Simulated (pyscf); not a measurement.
One addition across a multiple bond or ene-type step on the singlet surface with elements of a group swapped. ωB97M-D3(BJ)/def2-TZVP, eV, from the separated reactants. PySCF, gas phase, ωB97X-D3(BJ)/def2-SVP geometries.

| step | barrier | reaction energy | imaginary mode (i cm⁻¹) |
|---|---|---|---|
| `[Cl][GaH][Cl]` + `[CH2]=[CH2]` → `[CH3][CH2][Ga]([Cl])[Cl]` | (withheld) | (withheld) | 833 |
| `[Cl][AlH][Cl]` + `[CH2]=[CH2]` → `[CH3][CH2][Al]([Cl])[Cl]` | 0.25 | -1.50 | 728 |

Question: Some entries are withheld; supply them.

Answer: 
- `[Cl][GaH][Cl]` + `[CH2]=[CH2]` → `[CH3][CH2][Ga]([Cl])[Cl]`, barrier: 0.72
- `[Cl][GaH][Cl]` + `[CH2]=[CH2]` → `[CH3][CH2][Ga]([Cl])[Cl]`, reaction energy: -1.43

Row 1: On the reactant side the descent ends in a bound adduct (not fully relaxed), 0.57 eV under the separated species and 1.11 eV under the saddle at ωB97X-D3(BJ)/def2-TZVP. On the product side the descent ends in the product with its methyl group still eclipsed (not a separate stable conformer), 0.16 eV over the lowest minimum found and 2.00 eV under the saddle at ωB97X-D3(BJ). Row 2: On the reactant side the descent ends in a bound adduct, 0.65 eV under the separated species and 0.76 eV under the saddle at ωB97X-D3(BJ)/def2-TZVP. On the product side the descent ends in the same eclipsed form of the product, 0.15 eV over the lowest minimum found and 1.59 eV under the saddle at ωB97X-D3(BJ). Each row is the saddle that its search found. Elements up to Kr have no core potential and no relativistic terms here.
